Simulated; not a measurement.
System: C4H7Cl2, charge 0, multiplicity 2. SMILES: C[C@H](Cl)C[CH]Cl
Structure (B3LYP-D3(BJ)/def2-TZVP minimum search):
```
C
H 1 1.0882
C 1 1.5145 2 110.95
H 3 1.0890 1 110.96 2 57.43
H 3 1.0908 4 108.46 1 -122.00
H 3 1.0929 4 108.47 5 -117.65
C 1 1.5341 2 109.53 3 -125.23
H 7 1.0928 1 108.67 2 -174.29
H 7 1.0960 8 107.56 1 115.19
C 7 1.4805 8 108.89 9 118.79
H 10 1.0782 7 123.47 8 32.55
Cl 10 1.7164 11 114.77 7 -160.43
Cl 1 1.8229 2 104.35 7 -116.92
```
Charge 0, spin multiplicity 2.

Wanted: enthalpy of formation at 298 K, in kcal/mol. Conventions: six Cartesian d functions in 6-31G* and its kin unless marked 5d; non-relativistic; open shells spin-unrestricted; no spin-orbit coupling; no dispersion term unless named; frozen cores in correlated levels. CBS(X,Y): correlation extrapolated as X^-3; Hartree-Fock from the larger set. Ab initio and DFT rows: single points at B3LYP-D3(BJ) geometries, with unscaled harmonic terms from B3LYP/6-31G* at its own minima, enthalpies of formation by atomisation with measured atoms.

| species | coefficient | E at B3LYP/6-31G*, Eh | E at wB97X-V/def2-TZVPD, Eh | H(298 K) - E, kcal/mol |
|---|---|---|---|---|
| C[C@H](Cl)C[CH]Cl | +1 | -1076.98602 | -1076.89932 | 68.89 |
| C atom | -4 | -37.84628 | -37.84665 | - |
| Cl atom | -2 | -460.13624 | -460.08005 | - |
| H atom | -7 | -0.50027 | -0.50049 | - |

The atoms take no thermal term, since their enthalpies of formation at 0 K are used: the result is the sum of coefficient times E, plus the molecule's thermal term, plus number times (enthalpy of formation minus H(298) - H(0)) over the atoms. Measured values of the atoms (G2/97 table in ASE), kcal/mol:

```
atom  number  enthalpy of formation of the gas at 0 K  H(298) - H(0) of the element's standard state
----  ------  ---------------------------------------  ---------------------------------------------
C          4                                   169.98                                           0.25
Cl         2                                    28.59                                           1.10
H          7                                    51.63                                           1.01
```

Coupled cluster is a level with limits of its own, used here on species with T1 under 0.025 (0.045 for open shells) and stable references: CCSD(T)/CBS(cc-pV(T+d)Z,cc-pV(Q+d)Z). Value to compare with, CCSD(T)/CBS(cc-pV(T+d)Z,cc-pV(Q+d)Z): 0.4 kcal/mol. 1 Eh = 627.5095 kcal/mol.

Problem. Work the quantity out at each level, and compare with CCSD(T)/CBS(cc-pV(T+d)Z,cc-pV(Q+d)Z).

Solution. 
- B3LYP/6-31G*: the sum of coefficient times E is -1.82653 Eh, or -1146.16 kcal/mol; the thermal terms add 68.89; the atoms' measured terms add 1088.24. Result: 11.0 kcal/mol. Its difference against CCSD(T)/CBS(cc-pV(T+d)Z,cc-pV(Q+d)Z) is 10.6 kcal/mol.
- wB97X-V/def2-TZVPD: the sum of coefficient times E is -1.84919 Eh, or -1160.38 kcal/mol; the thermal terms add 68.89; the atoms' measured terms add 1088.24. Result: -3.3 kcal/mol. Its difference against CCSD(T)/CBS(cc-pV(T+d)Z,cc-pV(Q+d)Z) is -3.7 kcal/mol.
